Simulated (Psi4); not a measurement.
# BH2F (SMILES [H]B([H])F) at M06-2X/def2-TZVPPD

What is the vertical electron affinity of BH2F at M06-2X/def2-TZVPPD? 

Program for the calculation: Psi4 1.11.

### Step 1. The molecule

BH2F has 4 atoms, charge 0, and is taken as a singlet. As SMILES, `[H]B([H])F`. The coordinates come from a GFN2-xTB relaxation.

Bond lengths: B1–F4 1.306 Å, B1–H2 1.171 Å, B1–H3 1.171 Å. Angles: H2–B1–F4 117.3°, H3–B1–F4 117.3°, H2–B1–H3 125.4°.

### Step 2. Energy and gradient at M06-2X/def2-TZVPPD

File job.py:

```python
import psi4

psi4.set_memory('1600 MB')
psi4.set_num_threads(1)
psi4.core.set_output_file('psi4.out', False)

molecule = psi4.geometry("""
0 1
B      0.029990     0.049200     0.000600
H      1.198420    -0.033970     0.015630
H     -0.578270     1.050180    -0.019450
F     -0.650140    -1.065400     0.003230
units angstrom
symmetry c1
no_reorient
no_com
""")

psi4.set_options({
    'basis': 'def2-TZVPPD',
    'puream': True,
    'e_convergence': 1e-09,
    'd_convergence': 1e-08,
    'scf_type': 'pk',
    'dft_radial_points': 99,
    'dft_spherical_points': 590,
})

result, w = psi4.gradient('M06-2X', return_wfn=True)
psi4.oeprop(w, 'DIPOLE', 'QUADRUPOLE', 'LOWDIN_CHARGES')
print('gradient / Eh bohr^-1')
print(result.np.round(6))
print(f'energy = {w.energy():.10f} Eh')
```

Launch:

```console
$ python job.py
```

psi4.out:

```text
[...]
  Running in c1 symmetry.
[...]
  Nuclear repulsion =   27.508348170859016
[...]
  Multiplicity = 1
[...]
  Nalpha       = 8
  Nbeta        = 8
[...]
    Number of basis functions: 111
[...]
   @RKS iter   1:  -125.90178051442490   -5.94185e-01   2.67302e-03 DIIS/ADIIS
[...]
   @RKS iter   9:  -125.93257472425881   -1.67688e-12   2.61408e-09 DIIS
[...]
    Orbital Energies [Eh]
    ---------------------
    Doubly Occupied:
       1A    -25.260083     2A     -7.100392     3A     -1.370487
       4A     -0.666200     5A     -0.584728     6A     -0.561295
       7A     -0.527721     8A     -0.399873
[...]
  @RKS Final Energy:  -125.93257472425881
   => Energetics <=
    Nuclear Repulsion Energy =             27.5083481708590156
    One-Electron Energy =                -227.9059256218329779
    Two-Electron Energy =                  81.7859375304964118
    DFT Exchange-Correlation Energy =      -7.3209348037812711
    Empirical Dispersion Energy =           0.0000000000000000
    VV10 Nonlocal Energy =                  0.0000000000000000
    Total Energy =                       -125.9325747242588136
[...]
  -Total Gradient:
     Atom            X                  Y                   Z
    ------   -----------------  -----------------  -----------------
       1       -0.001141352353    -0.001840351012     0.000245448152
       2       -0.009353518962    -0.000745800072    -0.000198046934
       3        0.003623958051    -0.008661802584     0.000058162443
       4        0.006909331599     0.011310923186    -0.000105615420
[...]
 Multipole Moments:
 ------------------------------------------------------------------------------------
     Multipole            Electronic (a.u.)      Nuclear  (a.u.)        Total (a.u.)
 ------------------------------------------------------------------------------------
 L = 1.  Multiply by 2.5417464519 to convert [e a0] to [Debye]
 Dipole X            :          9.7723189           -9.6020008            0.1703181
 Dipole Y            :         16.0137969          -15.7345967            0.2792002
 Dipole Z            :         -0.0532198            0.0533848            0.0001650
 Magnitude           :                                                    0.3270490
 L = 2.  Multiply by 1.3450342976 to convert [e a0^2] to [Debye ang]
 Quadrupole XX       :        -29.5642181           19.9238344           -9.6403837
 Quadrupole XY       :        -20.4607901           19.9740799           -0.4867103
[...]
```

Standard output:

```text
gradient / Eh bohr^-1
[[-1.1410e-03 -1.8400e-03  2.4500e-04]
 [-9.3540e-03 -7.4600e-04 -1.9800e-04]
 [ 3.6240e-03 -8.6620e-03  5.8000e-05]
 [ 6.9090e-03  1.1311e-02 -1.0600e-04]]
energy = -125.9325747243 Eh
```

Wall time 20 s (1 thread of Intel Xeon 6975P-C (Granite Rapids), shared host); peak memory 0.62 GiB.

### Step 3. The doublet anion: a single-point energy at UM06-2X/def2-TZVPPD

File bfh2.json:

```json
{
 "schema_name": "qcschema_input",
 "schema_version": 1,
 "molecule": {
  "schema_name": "qcschema_molecule",
  "schema_version": 2,
  "symbols": ["B", "H", "H", "F"],
  "geometry": [0.05667289, 0.09297453, 0.00113384, 2.26468558, -0.064194, 0.02953642, -1.09277193, 1.98455258, -0.03675517, -1.22858654, -2.01331421, 0.00610382],
  "molecular_charge": -1,
  "molecular_multiplicity": 2,
  "fix_symmetry": "c1",
  "fix_com": true,
  "fix_orientation": true
 },
 "driver": "energy",
 "model": {
  "method": "m06-2x",
  "basis": "def2-TZVPPD"
 },
 "keywords": {
  "reference": "uks",
  "puream": true,
  "e_convergence": 1e-09,
  "d_convergence": 1e-08,
  "scf_type": "pk",
  "dft_radial_points": 99,
  "dft_spherical_points": 590,
  "maxiter": 200
 }
}
```

Launch:

```console
$ psi4 --qcschema bfh2.json -n 1 --memory 1600MB
```

stdout:

```text
[...]
  Running in c1 symmetry.
[...]
  Nuclear repulsion =   27.508348183973229
[...]
  Multiplicity = 2
[...]
  Nalpha       = 9
  Nbeta        = 8
[...]
    Number of basis functions: 111
[...]
   @UKS iter   1:  -125.74222225743000   -4.34627e-01   4.48306e-03 DIIS/ADIIS
[...]
   @UKS iter  20:  -125.89080833912978   -2.80664e-11   8.87948e-09 DIIS
[...]
   @S^2 Observed:                7.502774505E-01
[...]
    Orbital Energies [Eh]
    ---------------------
    Alpha Occupied:
       1A    -25.116412     2A     -6.953475     3A     -1.227091
       4A     -0.522757     5A     -0.440466     6A     -0.417622
       7A     -0.381763     8A     -0.253687     9A      0.065275
    Alpha Virtual:
      10A      0.128454    11A      0.155441    12A      0.173443
      13A      0.191826    14A      0.199966    15A      0.223307
      16A      0.226873    17A      0.238843    18A      0.260732
      19A      0.268324    20A      0.272479    21A      0.283263
      22A      0.340968    23A      0.366556    24A      0.373724
      25A      0.379277    26A      0.390822    27A      0.411069
[...]
  @UKS Final Energy:  -125.89080833912978
   => Energetics <=
    Nuclear Repulsion Energy =             27.5083481839732293
    One-Electron Energy =                -230.1782830564914661
    Two-Electron Energy =                  84.1374108441683433
    DFT Exchange-Correlation Energy =      -7.3582843107798741
    Empirical Dispersion Energy =           0.0000000000000000
    VV10 Nonlocal Energy =                  0.0000000000000000
    Total Energy =                       -125.8908083391297765
[...]
 Multipole Moments:
 ------------------------------------------------------------------------------------
     Multipole            Electronic (a.u.)      Nuclear  (a.u.)        Total (a.u.)
 ------------------------------------------------------------------------------------
 L = 1.  Multiply by 2.5417464519 to convert [e a0] to [Debye]
 Dipole X            :          9.5712188           -9.6020008           -0.0307820
 Dipole Y            :         15.6835112          -15.7345967           -0.0510854
 Dipole Z            :         -0.0691176            0.0533848           -0.0157327
 Magnitude           :                                                    0.0616828
[...]
```

The result, in JSON:

```text
{
 "driver": "energy",
 "model": {
  "method": "m06-2x",
  "basis": "def2-TZVPPD"
 },
 "success": true,
 "return_result": -125.89080833912978,
 "properties": {
  "calcinfo_nbasis": 111,
  "calcinfo_nmo": 111,
  "calcinfo_nalpha": 9,
  "calcinfo_nbeta": 8,
  "calcinfo_natom": 4,
  "nuclear_repulsion_energy": 27.50834818397323,
  "return_energy": -125.89080833912978,
  "scf_one_electron_energy": -230.17828305649147,
  "scf_two_electron_energy": 84.13741084416834,
  "scf_xc_energy": -7.358284310779874,
  "scf_dipole_moment": [-0.030781998189606696, -0.05108541595222249, -0.015732741870834024],
  "scf_total_energy": -125.89080833912978,
  "scf_iterations": 20
 }
}
```

It took 44 s on 1 thread of Intel Xeon 6975P-C (Granite Rapids), shared host; peak memory 0.62 GiB.

### Step 4. Results

At M06-2X/def2-TZVPPD:

| quantity | value |
| --- | --- |
| singlet BH2F: total energy | -125.93257 Eh |
| singlet BH2F: dipole moment | 0.83 D |
| singlet BH2F: HOMO energy | -10.88 eV |
| singlet BH2F: LUMO energy | -0.24 eV |
| singlet BH2F: HOMO–LUMO gap | 10.64 eV |
| singlet BH2F: largest force on an atom | 0.682 eV/Å |
| doublet anion: total energy | -125.89081 Eh |
| doublet anion: HOMO energy (highest over α and β) | 1.78 eV |
| doublet anion: LUMO energy (lowest over α and β) | 3.50 eV |
| doublet anion: ⟨S²⟩ | 0.750 |
| vertical electron affinity (to the doublet anion) | -1.137 eV |

**Reading.** The anion lies 1.14 eV (110 kJ/mol) above the neutral: the electron isn't bound at this level, and such a value depends on the basis. The largest force (singlet BH2F) is 0.68 eV/Å: the shape isn't a stationary point for this species at this level. The HOMO (doublet anion) lies at positive energy, 1.78 eV; only total energies tell whether the electron is bound.
